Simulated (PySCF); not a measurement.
Isomers of C4H11P. The calculation used PBE0-D3(BJ)/def2-SVP geometry optimisation, gas phase in PySCF 2.14.0. One conformer each; no zero-point energy, no entropy. No frequencies were run at this level. Point groups hold within 0.08 Å.

Task: Order them by energy at this level, lowest first, and give relative energies in kJ/mol.
A. `[CH3:1][CH2:2][PH:3][CH2:4][CH3:5]` with C1–C2–P3–C4 169°, C2–P3–C4–C5 -169°
B. `CP(C)(=C)C`

Result: A (0.0), B (114.4).

| SMILES | E (Eh) | E rel (kJ/mol) | dipole (D) | point group | A, B, C (MHz) |
| --- | --- | --- | --- | --- | --- |
| CCPCC | -499.86011 | 0.0 | 1.33 | Cs | 12875, 1642, 1539 |
| C=P(C)(C)C | -499.81655 | 114.4 | 3.10 | Cs | 3643, 3535, 3267 |

Task: How do the relative energies change in single points at PBE0/pcSseg-1 (no added dispersion term) on the same geometries?

Result: 
```tsv
SMILES	PBE0-D3(BJ)/def2-SVP (kJ/mol)	PBE0/pcSseg-1 (kJ/mol)	shift
CCPCC	0.0	0.0	0.0
C=P(C)(C)C	114.4	109.2	-5.2
```

Each column counts from its own lowest isomer. The order is unchanged; the largest shift is 5.2 kJ/mol.

Wall time of the runs with 16 atoms in the input: PBE0/pcSseg-1 NMR shielding (2 runs), 13 to 16 s each; PBE0-D3(BJ)/def2-SVP geometry optimisation (2 runs), 23 to 37 s each. They ran on one thread of Arm Neoverse V1 or Arm Neoverse V2. Each time covers all that its run computed. The hosts were shared with other jobs.
